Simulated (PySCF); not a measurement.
Gas-phase reaction: HF + 2 CHF₃ ⇌ CH₂CHF + 6 F

Computed with PySCF (xtb for GFN2) and rigid-rotor harmonic-oscillator thermochemistry at 1 bar. 6-31G* has spherical d functions here. Open shells (unrestricted): F (multiplicity 2); the rest are closed-shell singlets. GFN2 has no spin-polarisation term. Spin-orbit splitting is ignored; it lowers the true energy and changes the entropy of F. B3LYP is the form with VWN-RPA correlation.

GFN2-xTB gives ΔH°(298 K) = 1817 kJ.

Question: What do HF/6-31G*, PBE0/def2-TZVP, B3LYP/6-31G* give?

Answer: HF/6-31G*: 1217 kJ; PBE0/def2-TZVP: 1971 kJ; B3LYP/6-31G*: 1967 kJ. For scale, ΔH°(298 K) is 1817 kJ at this level, 1998 kJ at ωB97M-V/def2-TZVP†, and runs from 1217 to 2548 kJ over the 20 levels computed († marks an energy on the PBE0/def2-TZVP geometry).
